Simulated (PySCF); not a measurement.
C2H6NP.
SMILES with atom numbers: `[NH2:1][P:2]1[CH2:3][CH2:4]1`

NICS is the negative of the GIAO shielding at a point without a nucleus: at the ring centre (0) and 1 Å above and below it (1); zz is the component along the ring normal. Level: GIAO PBE0/pcSseg-1 (PySCF, non-relativistic, gas phase) on the GFN2-xTB geometry, one conformer.

Ring bond lengths (Å), with Mayer bond orders in brackets: P2–C3 1.844 (0.93), C3–C4 1.502 (0.98), C4–P2 1.843 (0.93).

Question: Give the NICS values of each ring in ppm.

Answer: 
| ring | type | NICS(0) | NICS(1), two faces | NICS(1)zz, two faces | rms pucker (Å) | centre to ring atoms, mean (Å) |
| --- | --- | --- | --- | --- | --- | --- |
| P2–C3–C4 | 3-membered ring with P; formal bonds all single | -37.4 | -11.2 / -7.8 | -27.4 / -22.0 | 0.00 | 1.00 |

Question: What do they say, and how far can they be read as aromaticity?

Answer: 
- P2–C3–C4: mean NICS(1)zz -24.7 ppm, shielded. C3, C4 have four or more neighbours; no verdict on aromaticity is drawn. The two faces differ by 5.4 ppm, so no symmetry operation interchanges them. NICS(0) lies 28 ppm below the mean NICS(1).

Question: At the second NICS(1) probe listed for ring P2–C3–C4, 1 Å off the ring, what do the in-plane components average?

Answer: The isotropic value is a third of the trace: (3 × -7.8 − (-22.0))/2 = -0.7 ppm.

Question: List the ring angles and the Hirshfeld charges of the ring atoms.

Answer: 
- P2–C3–C4: P2 48.1° (+0.131 e), C3 66.0° (-0.130 e), C4 66.0° (-0.130 e); sum 180.0° against 180° for a flat convex ring.

The values belong to the conformer `[NH2:1][P:2]1[CH2:3][CH2:4]1`: H–N1–P2–C3 -145°, H–N1–P2–C3 96°.

Time and hardware: the PBE0/pcSseg-1 NMR shielding run behind this (10 atoms in its input) needed 3.7 s (wall time) on one thread (processor not recorded).
